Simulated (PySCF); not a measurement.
The calculation used delta-SCF UKS SCAN, pcX-2 on the ionised atom, pcseg-1 elsewhere, spin-free X2C in PySCF 2.14.0. Geometries: PBE0-D3(BJ)/def2-SVP; isolated species, one conformer each. Values against the vacuum level.

(1) Order these sites by rising C 1s binding energy.
A. C2 in `[CH3:1][C:2]([CH3:3])([CH3:4])[B:5]1[O:6][CH2:7][CH2:8][O:9]1`
B. C1 in `[CH3:1][CH2:2]/[CH:3]=[CH:4]\[B:5]([O:6][CH3:7])[O:8][CH3:9]`
C. C3 in `[CH2:1]=[CH:2][C:3]([CH3:4])([CH3:5])[O:6][BH:7][O:8][CH3:9]`
D. C7 in `[O:1]=[N+:2]([O-:3])[c:4]1[cH:5][cH:6][cH:7][cH:8][cH:9]1`

Answers

(1) A (289.89 eV), B (290.28 eV), D (291.06 eV), C (292.25 eV).

From the lowest up, the atoms are bonded to: 3 C and B (289.89); C and 3 H (290.28); 2 C (aromatic in the SMILES) and H (291.06); O and 3 C (292.25).

Timing: 4 timed runs behind this (inputs of 14 to 22 atoms) took 72 s to 4.8 min of wall time each, on one thread of various Arm Neoverse processors (where recorded). Some hosts were shared with other jobs, which can slow a run.
